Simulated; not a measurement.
**HSiAl, triplet: reading a ladder of total energies**

Geometry: a point of a breathe scan, not a stationary point.

```xyz
3

Si    0.0000   -0.0549    1.7784
Al    0.0000   -0.0180   -1.8692
H     0.0000    2.0108    0.4813
```

Basis 6-31G. Only valence electrons are correlated (noble-gas cores frozen), which leaves 8 electrons in 18 orbitals. Prefix R: restricted or restricted open-shell reference.

Full CI is exact within this basis and frozen core; it isn't the basis-set limit.

Runs differ by some tens of microhartree through their thresholds and, for an open shell, their frozen cores, so steps under 0.03 kcal/mol mean nothing.

```
    level  total energy (hartree)
      RHF             -531.205828
     RMP2             -531.269133
    RCCSD             -531.305312
 RCCSD(T)             -531.309374
   RCCSDT             -531.311444
RCCSDT(Q)             -531.311997
  RCCSDTQ             -531.312086
  full CI             -531.312118
```

Problem. What is the correlation energy at full CI, and what share of it do RMP2 and RCCSDT recover?

Solution. E(corr) = -531.312118 − (-531.205828) = -0.106290 hartree = -2.892 eV. RMP2: -0.063305 / -0.106290 = 59.56 %. RCCSDT: -0.105616 / -0.106290 = 99.37 %.

Problem. By how many kcal/mol does RCCSD(T) miss full CI (1 hartree = 627.509 kcal/mol), and which steps make up the rest?

Solution. -531.309374 − (-531.312118) = 0.002744 hartree = 1.72 kcal/mol. Steps: RCCSDT − RCCSD(T) = -1.30, RCCSDT(Q) − RCCSDT = -0.35, RCCSDTQ − RCCSDT(Q) = -0.06, full CI − RCCSDTQ = -0.02 kcal/mol. With more than one leading determinant such errors change with state and geometry, and needn't cancel in differences.

Timing: 24 timed runs behind this (inputs of 3 atoms) took 1.1 to 57 s of wall time each (median 5.4 s), on one thread of Intel Xeon Platinum 8488C. For example: CCSD(T)/6-31G (2 runs), 3.8 to 6.5 s each; CCSDT(Q)/6-31G (2 runs), 10 to 13 s each; CCSDTQ/6-31G (2 runs), 46 to 57 s each. Launch command: `dft run in.yaml --threads 1 --pin off --events-out ev --progress --plain --max-ram 2393MiB`. The times give a sense of scale, and aren't a controlled comparison. The hosts were shared with other jobs. The program was a development build.
